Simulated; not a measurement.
Ideal-gas functions of H5OSi2 (`[SiH2]O[SiH3]`) radical at 600 K and 1 bar, from a frequency run at PBE0-D4/def2-TZVP.

Molar mass 77.21 g/mol, point group C1 (symmetry number 1), electronic degeneracy 2, moments of inertia 12.312, 163.798, 168.301 u Å². Harmonic wavenumbers (cm⁻¹, unscaled): 38, 66, 97, 600, 702, 725, 742, 785, 919, 953, 956, 981, 1120, 2160, 2203, 2224, 2229, 2247.

Use S(trans) = R[1.5 ln M + 2.5 ln T − 1.1517]; rotational temperatures θ = 24.2544 K / I; S(rot) = R[ln(√π/σ · √(T³/θAθBθC)) + 1.5]; for each mode x = 1.438777 ν̃/T, S = R[x/(eˣ − 1) − ln(1 − e⁻ˣ)] and H = RT x/(eˣ − 1); 1 cm⁻¹ = 0.0119627 kJ/mol; R = 8.31446 J/(mol·K).

Task: By hand: the entropy, in J/(mol·K).

Result: Translation 177.6. Rotation: θ = 1.97, 0.1481, 0.1441 K, giving 110.2. Vibration, mode by mode: 28.24, 23.65, 20.46, 5.97, 4.90, 4.69, 4.54, 4.18, 3.25, 3.04, 3.03, 2.89, 2.22, 0.29, 0.27, 0.26, 0.25, 0.24, in all 112.4. Electronic 5.8. Sum 406.0 J/(mol·K).

Task: By hand: H − E and G − E in kJ/mol, counted from the electronic energy.

Result: Zero-point energy ½ × 19747 × 0.0119627 = 118.1; thermal vibration 30.1; translation, rotation and pV give 4 RT = 20.0. H − E = 168.2 kJ/mol, and G − E = 168.2 − 600 × 406.0/1000 = -75.4 kJ/mol.

Vibration gives 28 % of the entropy, 72.3 J/(mol·K) of it from the modes under 150 cm⁻¹: soft modes count most, and the harmonic formula is weakest for them. The sum counts one conformer and one mirror image; others add a mixing term.

Wall-clock times of runs on this molecule (8 atoms): PBE0-D4/def2-TZVP relaxation, 1.8 min; PBE0-D4/def2-TZVP vibrational analysis, 3 min. They ran on 2 threads (processor not recorded). The program was a development build.
